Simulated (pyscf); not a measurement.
**Hydrogen abstraction: `[CH3][O][O]` [doublet] + `[CH4]` -> `[CH3][O][OH]` + `[CH3]` [doublet]**

Gas phase, doublet surface, charge 0. Bonds broken: C7–H8. Bonds formed: O3–H8. PySCF, gas phase, ωB97X-D3(BJ)/def2-SVP geometries.

Transition state (Å):

```xyz
11

C      0.7101    -0.0980    -0.8326
O      0.7495    -0.1784     0.5764
O     -0.1537     0.7336     1.0939
H      0.9254     0.9270    -1.1776
H      1.4896    -0.7857    -1.1925
H     -0.2734    -0.4174    -1.2243
C     -2.2094    -0.7248     1.3376
H     -1.0918     0.1381     1.2358
H     -2.5851    -0.5194     2.3465
H     -1.7062    -1.6909     1.2121
H     -2.8767    -0.4287     0.5201
```

One imaginary mode, 1800i cm⁻¹; descent along it reached the two sides named.

```json
[
 {"bond": "C7–H8", "change": "breaks", "reactant side (Å)": "1.099", "saddle": "1.416", "product side": "2.213"},
 {"bond": "O3–H8", "change": "forms", "reactant side (Å)": "2.544", "saddle": "1.120", "product side": "0.976"}
]
```

Electronic energies relative to the separated reactants (kcal/mol):

```csv
level,barrier,reaction energy
ωB97X-D3(BJ)/def2-TZVP,30.1,+26.6
PBE/def2-TZVP,22.3,+26.9
r²SCAN/def2-TZVP,23.0,+23.3
B3LYP-D3(BJ)/def2-TZVP,25.9,+25.1
PBE0-D3(BJ)/def2-TZVP,25.9,+25.0
M06-2X/def2-TZVP,27.6,+22.6
ωB97M-D3(BJ)/def2-TZVP,29.2,+24.3
HF/def2-TZVP,43.4,+23.2
```

With ωB97M-D3(BJ)/def2-TZVP energies and thermal terms (ideal gas, 1 atm, RRHO with modes under 100 cm⁻¹ raised to 100, one conformer, R ln 2 for chiral ones without a mode under 150 cm⁻¹), in kcal/mol:

```csv
T (K),ΔH‡,ΔG‡,ΔH,ΔG
298,25.8,34.4,+22.6,+21.4
600,26.8,42.8,+23.5,+19.8
900,28.0,50.6,+23.9,+17.8
1200,29.1,57.9,+24.2,+15.7
```

At PBE, r²SCAN this geometry lies under the product side: in single points on another level's saddle the reverse barrier vanishes, and the forward threshold there is about the reaction energy. H₃C–O–O• lies 49.2 kcal/mol over its isomer HO–CH•–OH (electronic energy, ωB97M-D3(BJ)). H₃C–O–OH lies 63.6 kcal/mol over its isomer HO–CH₂–OH (electronic energy, ωB97M-D3(BJ)). This is the saddle that the search found; another between the same sides may lie lower. The angle at the transferred H is 174°.
